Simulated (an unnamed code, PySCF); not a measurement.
One group Y is varied and pulled off as a radical: Y-Te(OH). Gas-phase values, no solvent. Each species was relaxed from one start; no search for lower structures was made at this level. In the def2 sets, heavy atoms carry core potentials. Strings in code marks are SMILES.

Quantity: electronic energy of homolysis of the metal–ligand bond (relaxed doublet parts, no counterpoise, zero-point or spin–orbit term), in kcal/mol.

Level 1: B3LYP-D3(BJ)/def2-TZVP // B3LYP-D3(BJ)/def2-SVP (unnamed code)
Level 2: CAM-B3LYP-D3(BJ)/def2-TZVP // B3LYP-D3(BJ)/def2-SVP (unnamed code)
Level 3: PBE-D3(BJ)/def2-TZVP // B3LYP-D3(BJ)/def2-SVP (unnamed code)
Level 4: B3LYP/6-31G* (LANL2DZ on Te) // B3LYP-D3(BJ)/def2-SVP (PySCF)

```
species                                                        level 2  level 3  level 4
-------------------------------------------------------------  -------  -------  -------
ethyl: `CC[Te]O` (C–C–Te–O torsion 48°, C–Te–O–H torsion 90°)     53.8     58.1     50.8
benzyl: `c1c(cccc1)C[Te]O`                                        44.2     48.1     39.1
n-butyl: `CCCC[Te]O`                                              54.3     58.5     51.0
```

Problem. What does level 1 give for each?

Solution. 
- ethyl: `CC[Te]O` (C–C–Te–O torsion 48°, C–Te–O–H torsion 90°): 54.8
- benzyl: `c1c(cccc1)C[Te]O`: 45.2
- n-butyl: `CCCC[Te]O`: 55.3
